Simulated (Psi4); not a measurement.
**MP2/6-311+G(d,p) run of SO3 (sulfur trioxide)**

Aim: the vertical electron affinity of SO3 (sulfur trioxide) at MP2/6-311+G**, from 2 runs. 

Program for the calculation: Psi4 1.11.

### 1 The system as given

SO3: 4 atoms, total charge 0, spin state singlet. As SMILES, `O=S(=O)=O`. The shape is that of a PBE0-D4/def2-TZVP optimisation.

Bond lengths: O1–S2 1.419 Å, S2–O3 1.419 Å, S2–O4 1.419 Å. Angles: O1–S2–O3 120.0°, O1–S2–O4 120.0°, O3–S2–O4 120.0°.

### 2 A single-point energy at MP2/6-311+G(d,p)

File job.py:

```python
import psi4

psi4.set_memory('2200 MB')
psi4.set_num_threads(1)
psi4.set_output_file('run.log', False)

mol = psi4.geometry("""
0 1
O
S 1 1.419402
O 2 1.419399 1 119.99919
O 2 1.419405 3 120.00141 1 179.99097
units angstrom
symmetry c1
""")

psi4.set_options({
    'basis': '6-311+G**',
    'puream': True,
    'e_convergence': 1e-09,
    'd_convergence': 1e-08,
    'scf_type': 'pk',
    'num_frozen_docc': 8,
    'mp2_type': 'conv',
})

E, wfn = psi4.energy("mp2", return_wfn=True)
print(f'total energy {E:.8f} hartree = {E * 27.211386:.5f} eV')
```

Launch:

```sh
$ python job.py
```

run.log:

```text
INFO     [psi4.driver.driver:534] Return energy(): -622.8087618883835

    h
    h
    h

    -----------------------------------------------------------------------

   => Loading Basis Set <=

    Name: 6-311+G**
    Role: ORBITAL
    Keyword: BASIS

         ---------------------------------------------------------
                                   SCF
                              RHF Reference
                        1 Threads,   2098 MiB Core
         ---------------------------------------------------------

  ==> Geometry <==

    Molecular point group: c1
    Full point group: C1

    Geometry (in Angstrom), charge = 0, multiplicity = 1:

       Center              X                  Y                   Z               Mass
    ------------   -----------------  -----------------  -----------------  -----------------
         O            0.000038754519    -0.000000517599    -1.419395945892    15.994914619570
         S            0.000038754519    -0.000000517599     0.000006054108    31.972071174400
         O            0.000038754519    -1.229246142723     0.709688176128    15.994914619570
         O           -0.000154975048     1.229247694946     0.709695668269    15.994914619570

  Running in c1 symmetry.

  Rotational constants: A =      0.34875  B =      0.34874  C =      0.17437 [cm^-1]
  Rotational constants: A =  10455.37373  B =  10455.06690  C =   5227.61016 [MHz]
  Nuclear repulsion =  184.488964456862902

  Charge       = 0
  Multiplicity = 1
  Electrons    = 40
  Nalpha       = 20
  Nbeta        = 20

  ==> Algorithm <==

  SCF Algorithm Type is PK.
  DIIS enabled.
  MOM disabled.
  Fractional occupation disabled.
  Guess Type is SAD.
  Energy threshold   = 1.00e-09
  Density threshold  = 1.00e-08
  Integral threshold = 1.00e-12

  ==> Primary Basis <==

  Basis Set: 6-311+G**
    Blend: 6-311+G**
    Number of shells: 44
    Number of basis functions: 96
    Number of Cartesian functions: 100
    Spherical Harmonics?: true
    Max angular momentum: 2

  ==> Integral Setup <==

  Using in-core PK algorithm.
   Calculation information:
      Number of atoms:                   4
      Number of AO shells:              44
      Number of primitives:             82
      Number of atomic orbitals:       100
      Number of basis functions:        96

      Integral cutoff                 1.00e-12
      Number of threads:                 1

  Performing in-core PK
  Using 21682992 doubles for integral storage.
  We computed 449302 shell quartets total.
  Whereas there are 490545 unique shell quartets.

  ==> DiskJK: Disk-Based J/K Matrices <==

    J tasked:                  Yes
    K tasked:                  Yes
    wK tasked:                  No
    Memory [MiB]:             1573
    Schwarz Cutoff:          1E-12

  Minimum eigenvalue in the overlap matrix is 4.8154910938E-04.
  Reciprocal condition number of the overlap matrix is 7.1819486895E-05.
    Using symmetric orthogonalization.

  ==> Pre-Iterations <==

  SCF Guess: Superposition of Atomic Densities via on-the-fly atomic UHF (no occupation information).

   -------------------------
    Irrep   Nso     Nmo
   -------------------------
     A         96      96
   -------------------------
    Total      96      96
   -------------------------

  ==> Iterations <==

                        Total Energy        Delta E     RMS |[F,P]|

   @RHF iter SAD:  -622.15549421224932   -6.22155e+02   0.00000e+00
   @RHF iter   1:  -621.84774499920150    3.07749e-01   7.85877e-03 ADIIS/DIIS
   @RHF iter   2:  -621.95557442950326   -1.07829e-01   5.79779e-03 ADIIS/DIIS
   @RHF iter   3:  -622.05681351813746   -1.01239e-01   3.99882e-04 ADIIS/DIIS
   @RHF iter   4:  -622.05748514894549   -6.71631e-04   9.63635e-05 DIIS
   @RHF iter   5:  -622.05756362471493   -7.84758e-05   2.38828e-05 DIIS
   @RHF iter   6:  -622.05756981961349   -6.19490e-06   6.36235e-06 DIIS
   @RHF iter   7:  -622.05757017709095   -3.57477e-07   1.19240e-06 DIIS
   @RHF iter   8:  -622.05757018773147   -1.06405e-08   1.93247e-07 DIIS
   @RHF iter   9:  -622.05757018803683   -3.05363e-10   2.82133e-08 DIIS
   @RHF iter  10:  -622.05757018804161   -4.77485e-12   1.60271e-08 DIIS
   @RHF iter  11:  -622.05757018804275   -1.13687e-12   2.77438e-09 DIIS
  Energy and wave function converged.

  ==> Post-Iterations <==

    Orbital Energies [Eh]
    ---------------------

    Doubly Occupied:

       1A    -92.293490     2A    -20.659193     3A    -20.659190
       4A    -20.659138     5A     -9.271540     6A     -6.957286
       7A     -6.955564     8A     -6.955564     9A     -1.605648
      10A     -1.454609    11A     -1.454605    12A     -0.877776
      13A     -0.762891    14A     -0.757815    15A     -0.757813
      16A     -0.625472    17A     -0.625472    18A     -0.574338
      19A     -0.574334    20A     -0.540265

    Virtual:

      21A      0.020590    22A      0.040588    23A      0.078290
      24A      0.096115    25A      0.096115    26A      0.155285
      27A      0.221577    28A      0.221578    29A      0.248364
      30A      0.260909    31A      0.260909    32A      0.328610
      33A      0.328615    34A      0.332661    35A      0.333543
      36A      0.339376    37A      0.346322    38A      0.346323
      39A      0.373314    40A      0.506619    41A      0.506627
      42A      0.524297    43A      0.524298    44A      0.797490
      45A      0.873707    46A      0.873709    47A      1.120507
      48A      1.124346    49A      1.124350    50A      1.246325
      51A      1.246328    52A      1.291885    53A      1.308931
      54A      1.308934    55A      1.322560    56A      1.337991
      57A      1.462383    58A      1.462397    59A      1.694140
      60A      1.767547    61A      1.767553    62A      1.781663
      63A      2.004967    64A      2.004975    65A      3.029555
      66A      3.090591    67A      3.090593    68A      3.093294
      69A      3.104762    70A      3.104766    71A      3.126015
      72A      3.227160    73A      3.308387    74A      3.308393
      75A      3.484429    76A      3.484444    77A      3.710138
      78A      3.956127    79A      3.956138    80A      5.421484
      81A      5.421487    82A      5.452700    83A      5.452703
      84A      5.479278    85A      5.492191    86A      5.498473
      87A      5.819339    88A      5.819347    89A      8.666421
      90A     18.092866    91A     18.461085    92A     18.461097
      93A     51.422092    94A     51.466500    95A     51.466504
      96A    192.434820

    Final Occupation by Irrep:
              A
    DOCC [    20 ]
    NA   [    20 ]
    NB   [    20 ]

  @RHF Final Energy:  -622.05757018804275

   => Energetics <=

    Nuclear Repulsion Energy =            184.4889644568629024
    One-Electron Energy =               -1223.0490652050352764
    Two-Electron Energy =                 416.5025305601296282
    Total Energy =                       -622.0575701880427459

Computation Completed

Properties will be evaluated at   0.000000,   0.000000,   0.000000 [a0]

Properties computed using the SCF density matrix

 Multipole Moments:

 ------------------------------------------------------------------------------------
     Multipole            Electronic (a.u.)      Nuclear  (a.u.)        Total (a.u.)
 ------------------------------------------------------------------------------------

 L = 1.  Multiply by 2.5417464519 to convert [e a0] to [Debye]
 Dipole X            :          0.0001545            0.0000007            0.0001551
 Dipole Y            :         -0.0000080           -0.0000000           -0.0000081
 Dipole Z            :          0.0000383            0.0000001            0.0000384
 Magnitude           :                                                    0.0001600

 ------------------------------------------------------------------------------------

	total time  =          5 seconds =       0.08 minutes
 MINTS: Wrapper to libmints.

   Calculation information:
      Number of threads:                 1
      Number of atoms:                   4
      Number of AO shells:              44
      Number of SO shells:              44
      Number of primitives:             82
      Number of atomic orbitals:       100
      Number of basis functions:        96

      Number of irreps:                  1
      Integral cutoff                 1.00e-12
      Number of functions per irrep: [  96 ]

 OEINTS: Overlap, kinetic, potential, dipole, and quadrupole integrals
         stored in file 35.

      Computing two-electron integrals...done
      Computed 7506139 non-zero two-electron integrals.
        Stored in file 33.

  Module OCC Options:
  ----------------------------------------------------------------------------
  ACTIVE                        => (empty)
  BASIS_RELATIVISTIC            => (empty)
  BENCH                         => (empty)
  CACHELEVEL                    => (empty)
  CCL_ENERGY                    => (empty)
  CC_MAXITER                    => (empty)
  CC_TYPE                       => (empty)
  CEPA_OS_SCALE                 => (empty)
  CEPA_SOS_SCALE                => (empty)
  CEPA_SS_SCALE                 => (empty)
  CEPA_TYPE                     => (empty)
  CI_TYPE                       => (empty)
  CUBEPROP_BASIS_FUNCTIONS      => (empty)
  CUBEPROP_FILEPATH             => (empty)
  CUBEPROP_ISOCONTOUR_THRESHOLD => (empty)
  CUBEPROP_ORBITALS             => (empty)
  CUBEPROP_TASKS                => (empty)
  CUBIC_BASIS_TOLERANCE         => (empty)
  CUBIC_BLOCK_MAX_POINTS        => (empty)
  CUBIC_GRID_OVERAGE            => (empty)
  CUBIC_GRID_SPACING            => (empty)
  CUTOFF                        => (empty)
  DDX                           => (empty)
  DEBUG                         => (empty)
  DERTYPE                       => (empty)
  DF_BASIS_CC                   => (empty)
  DIE_IF_NOT_CONVERGED          => (empty)
  DIIS_MAX_VECS                 => (empty)
  DIIS_MIN_VECS                 => (empty)
  DKH_ORDER                     => (empty)
  DOCC                          => (empty)
  DO_DIIS                       => (empty)
  DO_LEVEL_SHIFT                => (empty)
  DO_SCS                        => (empty)
  DO_SOS                        => (empty)
  E3_SCALE                      => (empty)
  EA_POLES                      => (empty)
  EKT_EA                        => (empty)
  EKT_IP                        => (empty)
  EP_EA_POLES                   => (empty)
  EP_IP_POLES                   => (empty)
  EP_MAXITER                    => (empty)
  EXTERNAL_POTENTIAL_SYMMETRY   => (empty)
  E_CONVERGENCE                 => 1e-09           !
  FREEZE_CORE                   => (empty)
  FREEZE_CORE_POLICY            => (empty)
  FROZEN_DOCC                   => (empty)
  FROZEN_UOCC                   => (empty)
  INTEGRAL_PACKAGE              => (empty)
  IP_POLES                      => (empty)
  LEVEL_SHIFT                   => (empty)
  LITERAL_CFOUR                 => (empty)
  LS_THC_BASIS_TOLERANCE        => (empty)
  LS_THC_DF                     => (empty)
  LS_THC_PRUNING_SCHEME         => (empty)
  LS_THC_RADIAL_POINTS          => (empty)
  LS_THC_SPHERICAL_POINTS       => (empty)
  LS_THC_S_EPSILON              => (empty)
  LS_THC_WEIGHTS_TOLERANCE      => (empty)
  MAT_NUM_COLUMN_PRINT          => (empty)
  MAX_MOGRAD_CONVERGENCE        => (empty)
  MAX_RADIAL_MOMENT             => (empty)
  MBIS_D_CONVERGENCE            => (empty)
  MBIS_MAXITER                  => (empty)
  MBIS_PRUNING_SCHEME           => (empty)
  MBIS_RADIAL_POINTS            => (empty)
  MBIS_SPHERICAL_POINTS         => (empty)
  MOGRAD_DAMPING                => (empty)
  MOLDEN_WITH_VIRTUAL           => (empty)
  MO_MAXITER                    => (empty)
  MO_READ                       => (empty)
  MO_STEP_MAX                   => (empty)
  MO_WRITE                      => (empty)
  MP2_OS_SCALE                  => (empty)
  MP2_SOS_SCALE                 => (empty)
  MP2_SOS_SCALE2                => (empty)
  MP2_SS_SCALE                  => (empty)
  MP2_TYPE                      => CONV            !
  MP_TYPE                       => (empty)
  NAT_ORBS                      => (empty)
  NUM_FROZEN_DOCC               => 8               !
  NUM_FROZEN_UOCC               => (empty)
  NUM_GPUS                      => (empty)
  OCC_ORBS_PRINT                => (empty)
  OEPROP                        => (empty)
  OPT_METHOD                    => (empty)
  ORBITAL_OPTIMIZER_PACKAGE     => (empty)
  ORB_OPT                       => FALSE           !
  ORB_RESP_SOLVER               => (empty)
  ORTH_TYPE                     => (empty)
  OS_SCALE                      => (empty)
  PARENT_SYMMETRY               => (empty)
  PCG_BETA_TYPE                 => (empty)
  PCG_CONVERGENCE               => (empty)
  PCG_MAXITER                   => (empty)
  PCM                           => (empty)
  PE                            => (empty)
  PRINT                         => (empty)
  PRINT_NOONS                   => (empty)
  PROPERTIES                    => (empty)
  PROPERTIES_ORIGIN             => (empty)
  PUREAM                        => TRUE            !
  QC_MODULE                     => (empty)
  RAS1                          => (empty)
  RAS2                          => (empty)
  RAS3                          => (empty)
  RAS4                          => (empty)
  RELATIVISTIC                  => (empty)
  RELAXED                       => (empty)
  REMP_A                        => (empty)
  RESTRICTED_DOCC               => (empty)
  RESTRICTED_UOCC               => (empty)
  RMS_MOGRAD_CONVERGENCE        => (empty)
  R_CONVERGENCE                 => (empty)
  SCF_TYPE                      => PK              !
  SCREENING                     => (empty)
  SCS_TYPE                      => (empty)
  SOCC                          => (empty)
  SOS_TYPE                      => (empty)
  SPIN_SCALE_TYPE               => NONE            !
  SS_SCALE                      => (empty)
  SYMMETRIZE                    => (empty)
  TPDM_ABCD_TYPE                => (empty)
  WFN                           => (empty)
  WFN_TYPE                      => OMP2            !
  WRITER_FILE_LABEL             => (empty)
  ZORA_BASIS_TOLERANCE          => (empty)
  ZORA_NR_DEBUG                 => (empty)
  ZORA_PRUNING_SCHEME           => (empty)
  ZORA_RADIAL_POINTS            => (empty)
  ZORA_SPHERICAL_POINTS         => (empty)

 ==============================================================================
 ==============================================================================
 ==============================================================================

                             MP2

 ==============================================================================
 ==============================================================================
 ==============================================================================

	MO spaces per irreps...

	IRREP   FC    OCC   VIR  FV
	==============================
	   A     8    12    76    0
	==============================

	Memory is   2200 MB
	Cost of iabc is     64 MB
	Cost of abcd is    248 MB
	Switching to the incore algorithm for iabc..
	Switching to the incore algorithm for abcd..

	Computing MP2 energy using SCF MOs (Canonical MP2)...
	==============================================================================
	Nuclear Repulsion Energy (a.u.)    :   184.48896445686290
	SCF Energy (a.u.)                  :  -622.05757018804275
	REF Energy (a.u.)                  :  -622.05757018804275
	Alpha-Alpha Contribution (a.u.)    :    -0.10563620538667
	Alpha-Beta Contribution (a.u.)     :    -0.53991928956741
	Beta-Beta Contribution (a.u.)      :    -0.10563620538667
	Scaled_SS Correlation Energy (a.u.):    -0.07042413692444
	Scaled_OS Correlation Energy (a.u.):    -0.64790314748089
	SCS-MP2 Total Energy (a.u.)        :  -622.77589747244804
	SOS-MP2 Total Energy (a.u.)        :  -622.75946526448035
	SCSN-MP2 Total Energy (a.u.)       :  -622.42940963100386
	SCS-MP2-VDW Total Energy (a.u.)    :  -622.85430308407570
	SOS-PI-MP2 Total Energy (a.u.)     :  -622.81345719343710
	MP2 Correlation Energy (a.u.)      :    -0.75119170034074
	MP2 Total Energy (a.u.)            :  -622.80876188838351
	==============================================================================

	total time  =          4 seconds =       0.07 minutes
```

The script printed:

```text
total energy -622.80876189 hartree = -16947.48962 eV
```

Wall time 13 s (1 thread of Intel Xeon at 2.50GHz (Skylake/Cascade Lake), shared host); peak memory 0.54 GiB.

(Part 1 of 2 ends here.)
